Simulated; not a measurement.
Task: a composite energy at a relaxed geometry of BClH₃P, SMILES PBCl, with the Python package of the program (0.2.0). Give the script and its output. Use (for the species named): r2SCAN, def2-SVP basis, multiplicity 1, D4 dispersion.

```xyz
6

P    -1.0134   -0.3070   -0.6060
B     0.7656    0.2177   -0.0774
Cl    2.1381   -1.0112   -0.1198
H    -1.2308   -1.1116    0.5838
H    -1.6342    0.8889   -0.0629
H     0.9747    1.3232    0.2823
```

Script `bclh3p.py`:
```python
import itertools

import dft as az
from ase.data import atomic_numbers, covalent_radii
import numpy as np

geometry = (
    az.Crystal.molecule()
    .atom('P', (-1.0134, -0.307, -0.606))
    .atom('B', (0.7656, 0.2177, -0.0774))
    .atom('Cl', (2.1381, -1.0112, -0.1198))
    .atom('H', (-1.2308, -1.1116, 0.5838))
    .atom('H', (-1.6342, 0.8889, -0.0629))
    .atom('H', (0.9747, 1.3232, 0.2823))
)

setup = geometry.calculation()
setup = setup.basis(gaussian='def2-SVP')
setup = setup.functional('r2SCAN', dispersion='d4')
symbols = [site.symbol for site in geometry.cartesian_sites]
start = np.array([site.position_ang for site in geometry.cartesian_sites], dtype=float)
rep = setup.relax(force_tolerance=0.01).run().report
end = np.array(rep['positions_ang'])
radius = [covalent_radii[atomic_numbers[s]] for s in symbols]
span = lambda where, i, j: np.linalg.norm(where[i] - where[j])
bonded = [(i, j) for i, j in itertools.combinations(range(len(symbols)), 2) if min(span(start, i, j), span(end, i, j)) < 1.2 * (radius[i] + radius[j])]
print('pair        before    after (A)')
for i, j in bonded:
    print(f'{symbols[i]}{i}-{symbols[j]}{j}'.ljust(10), f'{span(start, i, j):8.4f} {span(end, i, j):8.4f}')

minimum = az.Crystal.molecule()
for symbol, place in zip(symbols, end):
    minimum = minimum.atom(symbol, place.tolist())
at_minimum = minimum.calculation()
level = lambda method, basis: at_minimum.basis(gaussian=basis).correlation(method).run().report
small, large, cluster = level('mp2', 'cc-pVDZ'), level('mp2', 'cc-pVTZ'), level('ccsd_t', 'cc-pVDZ')
corr = lambda each: (each['free_energy_ev'] - each['reference_energy_ev']) / 27.211386246
mp2_limit = (27 * corr(large) - 8 * corr(small)) / 19
pieces = {'HF / cc-pVTZ': large['reference_energy_ev'] / 27.211386246, 'MP2 correlation, DZ-TZ limit': mp2_limit, 'CCSD(T) - MP2 / cc-pVDZ': corr(cluster) - corr(small)}
for name, value in pieces.items():
    print(f'{name:32s} {value:14.6f} Ha')
print(f'{"sum":32s} {sum(pieces.values()):14.6f} Ha')
print('T1 diagnostic', round(cluster['correlation']['coupled_cluster']['t1_diagnostic'], 4))
```

```console
$ python bclh3p.py
pair        before    after (A)
P0-B1        1.9286   1.8892
P0-H3        1.4527   1.4213
P0-H4        1.4528   1.4215
B1-Cl2       1.8428   1.7559
B1-H5        1.1812   1.2046
HF / cc-pVTZ                        -826.741088 Ha
MP2 correlation, DZ-TZ limit          -0.488440 Ha
CCSD(T) - MP2 / cc-pVDZ               -0.055373 Ha
sum                                 -827.284901 Ha
T1 diagnostic 0.0152
```

Notes:
- Total energies depend on the basis set; only differences at equal settings carry meaning.
- The sum leaves out core correlation, relativity, the Hartree-Fock basis error and zero-point energy; a DZ-TZ extrapolation is rough.
- Inner cores stay frozen, so this is valence correlation.
- For Al to Cl the sets with a tight d function, cc-pV(X+d)Z, are usual.
- The whole script took 34 s on 1 thread of Arm Neoverse V2 (shared host), peak memory 0.29 GiB.
